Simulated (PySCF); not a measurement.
Predicted microwave data (PySCF, PBE0-D3(BJ)/def2-SVP geometry optimisation, gas phase) for one isomer of C6H10:

* Rotational constants: A = 6732, B = 3182, C = 2373 MHz
* Dipole components: |μa| = 0.02 D, |μb| = 0.15 D, |μc| = 0.14 D
* Inertial defect: -20.94 u·Å²
* κ: -0.63

Question: Which candidate fits, each taken in the one conformer that was computed?
A. `[CH2:1]=[C:2]1[CH2:3][CH:4]([CH3:5])[CH2:6]1` with C1–C2–C3–C4 -161°, C2–C3–C4–C5 -134°, C3–C4–C6–C2 13°, C1–C2–C6–C4 161°
B. `[CH2:1]1[CH2:2][CH:3]1[CH:4]1[CH2:5][CH2:6]1` with C2–C3–C4–C5 109° (bicyclopropyl)
C. `[CH2:1]=[CH:2][CH:3]([CH3:4])[CH:5]=[CH2:6]` with C1–C2–C3–C4 6°, C2–C3–C5–C6 -113°
D. `[CH:1]#[C:2][CH2:3][CH2:4][CH2:5][CH3:6]` with C2–C3–C4–C5 180°, C3–C4–C5–C6 180°
E. `[CH3:1][C@H:2]1[CH:3]=[CH:4][CH2:5][CH2:6]1` with C1–C2–C3–C4 137°, C3–C4–C5–C6 -14°, C4–C5–C6–C2 22°, C1–C2–C6–C5 -146° (3-methylcyclopentene)
F. `[CH3:1][C:2]1=[CH:3][CH2:4][CH2:5][CH2:6]1` with C2–C3–C4–C5 13°, C3–C4–C5–C6 -21°, C4–C5–C6–C2 21°, C1–C2–C6–C5 169°

Answer: E. It is C[C@H]1C=CCC1, an asymmetric top, point group C1. The candidates at the same level (rigid rotor, commonest isotopes):

```csv
SMILES,A (MHz),B (MHz),C (MHz),μa (D),μb (D),μc (D),Δ (u·Å²),point group,rotor
C=CC(C)C=C,6115,2335,1864,0.03,0.18,0.08,-27.95,C1,asymmetric top
C[C@H]1C=CCC1,6732,3182,2373,0.02,0.15,0.14,-20.94,C1,asymmetric top
C#CCCCC,14961,1321,1251,0.85,0.24,0.00,-12.55,Cs,near-prolate asymmetric top
C1CC1C1CC1,9234,2262,2032,0.00,0.00,0.00,-29.44,C2h,near-prolate asymmetric top
CC1=CCCC1,6990,3046,2258,0.19,0.21,0.08,-14.33,–,asymmetric top
C=C1CC(C)C1,9406,2362,2042,0.66,0.00,0.08,-20.21,Cs,near-prolate asymmetric top
```

`C=CC(C)C=C` has B 27 % too low; `C=C1CC(C)C1` has A 40 % too high; `CC1=CCCC1` has C 5 % too low; `C#CCCCC` has A 122 % too high; `C1CC1C1CC1` has A 37 % too high. No structure here is proved a minimum.

Time and hardware: 6 timed runs behind this (PBE0-D3(BJ)/def2-SVP geometry optimisation; inputs of 16 atoms) took 26 to 57 s of wall time each (median 30 s), on one thread (processor not recorded).
